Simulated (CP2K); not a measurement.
# C4H4 (1-buten-3-yne): HF/STO-3G

What is the vertical ionisation energy of C4H4 (1-buten-3-yne) at HF/STO-3G? 

The calculation is run with CP2K 2026.2.

2 further runs of the same task are left out: 2 set aside as unsound or not needed.

### 1 Starting point

C4H4 has 8 atoms, charge 0, and is taken as a singlet. As SMILES, `C#CC=C`. The coordinates come from a PBE0-D4/def2-TZVP relaxation.

Bond lengths: C1–C2 1.203 Å, C2–C3 1.418 Å, C3–C4 1.332 Å, C1–H5 1.064 Å, C3–H6 1.087 Å, C4–H7 1.083 Å, C4–H8 1.083 Å. Angles: C1–C2–C3 178.4°, C2–C3–C4 124.2°, C2–C1–H5 179.5°, C2–C3–H6 116.0°, C4–C3–H6 119.8°, C3–C4–H7 120.7°, C3–C4–H8 121.4°, H7–C4–H8 117.8°.

### 2 A single-point energy at HF/STO-3G

molecule.inp

```
&FORCE_EVAL
 METHOD Quickstep
 &DFT
  BASIS_SET_FILE_NAME ./sto_3g.basis
  POTENTIAL_FILE_NAME POTENTIAL
  &QS
   METHOD GAPW
   EPS_DEFAULT 1.0E-10
  &END QS
  ! real-space grids
  &MGRID
   CUTOFF 280
   REL_CUTOFF 50
   NGRIDS 4
  &END MGRID
  ! no periodic images
  &POISSON
   PERIODIC NONE
   POISSON_SOLVER MULTIPOLE
  &END POISSON
  &SCF
   SCF_GUESS ATOMIC
   EPS_SCF 1.0E-07
   MAX_SCF 150
   ADDED_MOS 10
   &DIAGONALIZATION
    ALGORITHM STANDARD
   &END DIAGONALIZATION
   &MIXING
    METHOD DIRECT_P_MIXING
    ALPHA 0.4
   &END MIXING
  &END SCF
  &XC
   &XC_FUNCTIONAL NONE
   &END XC_FUNCTIONAL
   ! exact exchange
   &HF
    FRACTION 1
    &SCREENING
     EPS_SCHWARZ 1.0E-10
    &END SCREENING
    &MEMORY
     MAX_MEMORY 1050
    &END MEMORY
   &END HF
  &END XC
  &PRINT
   &MOMENTS
    PERIODIC F
    REFERENCE COM
    MAX_MOMENT 1
   &END MOMENTS
   &MO ON
    ENERGIES T
    OCCUPATION_NUMBERS T
    NDIGITS 6
    &EACH
     QS_SCF 0
    &END EACH
    ADD_LAST NUMERIC
   &END MO
   &LOWDIN ON
   &END LOWDIN
   &HIRSHFELD OFF
   &END HIRSHFELD
   &MO_MOLDEN ON
    NDIGITS 8
   &END MO_MOLDEN
  &END PRINT
 &END DFT
 &SUBSYS
  &CELL
   ABC 10.1 11.2 9.4
   PERIODIC NONE
  &END CELL
  &COORD
   C      4.147365     7.029240     4.019715
   C      4.894415     6.285040     4.598955
   C      5.796085     5.439060     5.292985
   C      5.686405     4.112780     5.347985
   H      3.481505     7.680230     3.504675
   H      6.618495     5.934780     5.802365
   H      6.408395     3.519770     5.895325
   H      4.877535     3.591430     4.850445
  &END COORD
  &KIND C
   BASIS_SET STO-3G
   POTENTIAL ALL
   LEBEDEV_GRID 194
   RADIAL_GRID 100
  &END KIND
  &KIND H
   BASIS_SET STO-3G
   POTENTIAL ALL
   LEBEDEV_GRID 194
   RADIAL_GRID 100
  &END KIND
 &END SUBSYS
&END FORCE_EVAL

&GLOBAL
 PROJECT molecule
 RUN_TYPE ENERGY
 PRINT_LEVEL MEDIUM
&END GLOBAL
```

The run is started by

```
$ OMP_NUM_THREADS=1 cp2k.psmp molecule.inp > molecule.out
```

What it wrote (excerpt; [...] marks lines left out):

```text
CP2K| version string:                                       CP2K version 2026.2
[...]
 GLOBAL| Method name                                                        CP2K
[...]
 GLOBAL| Run type                                                         ENERGY
[...]
 DFT| Spin restricted Kohn-Sham (RKS) calculation                            RKS
 DFT| Multiplicity                                                             1
[...]
 DFT| Charge                                                                   0
[...]
 QS| Method:                                                                GAPW
[...]
 QS| Density cutoff [a.u.]:                                                140.0
[...]
 QS| Relative density cutoff [a.u.]:                                        25.0
[...]
                             - Atoms:                                          8
[...]
                             - Spherical basis functions:                     24
[...]
 Number of electrons:                                                         28
[...]
     1 P_Mix/Diag. 0.40E+00    0.4     1.23292627      -151.7731550981 -1.52E+02
[...]
    16 DIIS/Diag.  0.12E-06    0.3     0.00000006      -151.8039982763  2.84E-14
  *** SCF run converged in    16 steps ***
[...]
  Overlap energy of the core charge distribution:               0.00007449114830
  Self energy of the core charge distribution:               -122.09288231168242
  Core Hamiltonian energy:                                    -25.52515145471040
  Hartree energy:                                              51.22915438170777
  Exchange-correlation energy:                                  0.00000000000000
  Hartree-Fock Exchange energy:                               -22.14209010968473
[...]
                     Mulliken Population Analysis
 #  Atom  Element  Kind  Atomic population                           Net charge
       1     C        1          6.119051                             -0.119051
       2     C        1          6.039579                             -0.039579
       3     C        1          6.063424                             -0.063424
       4     C        1          6.107230                             -0.107230
       5     H        2          0.894587                              0.105413
       6     H        2          0.921473                              0.078527
       7     H        2          0.928489                              0.071511
       8     H        2          0.926167                              0.073833
 # Total charge                             28.000000                  0.000000
[...]
  Dipole moment [Debye]
    X=  0.1117081E+00 Y= -0.2735772E+00 Z=  0.1025849E+00  Total=      0.3128048
 ENERGY| Total FORCE_EVAL ( QS ) energy [hartree]           -151.803998276286308
[...]
```

It took 5.4 s on 1 thread of Arm Neoverse V1, shared host; peak memory 0.55 GiB.

### 3 The doublet cation, same level

calc.inp

```
&GLOBAL
  PROJECT calc
  RUN_TYPE ENERGY
  PRINT_LEVEL MEDIUM
&END
&FORCE_EVAL
  METHOD QS
  &DFT
    BASIS_SET_FILE_NAME ./sto_3g.basis
    POTENTIAL_FILE_NAME POTENTIAL
    CHARGE 1
    MULTIPLICITY 2
    LSD T
    &QS
      METHOD GAPW
      EPS_DEFAULT 1.0E-10
    &END
    &MGRID
      CUTOFF 280
      REL_CUTOFF 50
      NGRIDS 4
    &END
    &POISSON
      PERIODIC NONE
      POISSON_SOLVER MULTIPOLE
    &END
    &SCF
      SCF_GUESS ATOMIC
      EPS_SCF 1.0E-07
      MAX_SCF 80
      ADDED_MOS 3
      &DIAGONALIZATION
        ALGORITHM STANDARD
      &END
      &MIXING
        METHOD DIRECT_P_MIXING
        ALPHA 0.4
      &END
    &END
    &XC
      &XC_FUNCTIONAL NONE
      &END
      # exact exchange
      &HF
        FRACTION 1
        &SCREENING
          EPS_SCHWARZ 1.0E-10
          SCREEN_ON_INITIAL_P F
        &END
        &INTERACTION_POTENTIAL
          POTENTIAL_TYPE COULOMB
        &END
        &MEMORY
          MAX_MEMORY 1050
        &END
      &END
    &END
    # extra output
    &PRINT
      &MOMENTS
        PERIODIC F
        REFERENCE COM
        MAX_MOMENT 1
      &END
      &MO ON
        ENERGIES T
        OCCUPATION_NUMBERS T
        NDIGITS 6
        &EACH
          QS_SCF 0
        &END
        ADD_LAST NUMERIC
      &END
      &LOWDIN ON
      &END
      &HIRSHFELD OFF
      &END
    &END
  &END
  # structure
  &SUBSYS
    # box in angstrom
    &CELL
      ABC [angstrom] 10.1 11.2 9.4
      PERIODIC NONE
    &END
    &COORD
      C     -1.091410     1.580200    -0.894340
      C     -0.344360     0.836000    -0.315100
      C      0.557310    -0.009980     0.378930
      C      0.447630    -1.336260     0.433930
      H     -1.757270     2.231190    -1.409380
      H      1.379720     0.485740     0.888310
      H      1.169620    -1.929270     0.981270
      H     -0.361240    -1.857610    -0.063610
    &END
    &TOPOLOGY
      &CENTER_COORDINATES
      &END
    &END
    &KIND C
      BASIS_SET STO-3G
      POTENTIAL ALL
      LEBEDEV_GRID 194
      RADIAL_GRID 100
    &END
    &KIND H
      BASIS_SET STO-3G
      POTENTIAL ALL
      LEBEDEV_GRID 194
      RADIAL_GRID 100
    &END
  &END
&END
```

The run is started by

```
$ OMP_NUM_THREADS=1 cp2k.psmp -i calc.inp -o calc.out
```

What it wrote (excerpt; [...] marks lines left out):

```text
CP2K| version string:                                       CP2K version 2026.2
[...]
 GLOBAL| Method name                                                        CP2K
[...]
 GLOBAL| Run type                                                         ENERGY
[...]
 DFT| Spin unrestricted (spin-polarized) Kohn-Sham calculation               UKS
 DFT| Multiplicity                                                             2
[...]
 DFT| Charge                                                                   1
[...]
 QS| Method:                                                                GAPW
[...]
 QS| Density cutoff [a.u.]:                                                140.0
[...]
 QS| Relative density cutoff [a.u.]:                                        25.0
[...]
                             - Atoms:                                          8
[...]
                             - Spherical basis functions:                     24
[...]
 Number of electrons:                                                         14
[...]
     1 P_Mix/Diag. 0.40E+00    0.5     0.58953871      -148.0507225737 -1.48E+02
[...]
    57 DIIS/Diag.  0.18E-06    0.5     0.00000008      -151.5563888623 -9.95E-13
  *** SCF run converged in    57 steps ***
[...]
  Overlap energy of the core charge distribution:               0.00007449114830
  Self energy of the core charge distribution:               -122.09288231168242
  Core Hamiltonian energy:                                    -26.41369688247318
  Hartree energy:                                              52.04528440114711
  Exchange-correlation energy:                                  0.00000000000000
  Hartree-Fock Exchange energy:                               -21.74930518851023
[...]
  Ideal and single determinant S**2 :                    0.750000       0.945998
[...]
  Dipole moment [Debye]
    X= -0.2765624E-01 Y= -0.4725078E+00 Z=  0.2732459E-01  Total=      0.4741046
 ENERGY| Total FORCE_EVAL ( QS ) energy [hartree]           -151.556388862292067
[...]
```

Run time: 27 s. Hardware: 1 thread of Arm Neoverse V1, shared host; peak memory 0.58 GiB.

### 4 Results

Level: HF/STO-3G.

```
                                          quantity          value
                        singlet C4H4: total energy  -151.80400 Eh
                       singlet C4H4: dipole moment         0.31 D
                         singlet C4H4: HOMO energy       -7.67 eV
                         singlet C4H4: LUMO energy        6.91 eV
                       singlet C4H4: HOMO–LUMO gap       14.58 eV
                      doublet cation: total energy  -151.55639 Eh
doublet cation: HOMO energy (highest over α and β)      -17.21 eV
 doublet cation: LUMO energy (lowest over α and β)       -5.98 eV
                              doublet cation: ⟨S²⟩          0.946
vertical ionisation energy (to the doublet cation)       6.738 eV
```

What this shows: Removing an electron at fixed nuclei costs 6.74 eV (650 kJ/mol). The negative HOMO energy of the first species, 7.67 eV, lies 0.93 eV above that difference. In a minimal basis such a difference can be off by several eV, whatever the method. ⟨S²⟩ (doublet cation) is 0.95 where a pure doublet has 0.75: the reference is spin-contaminated.
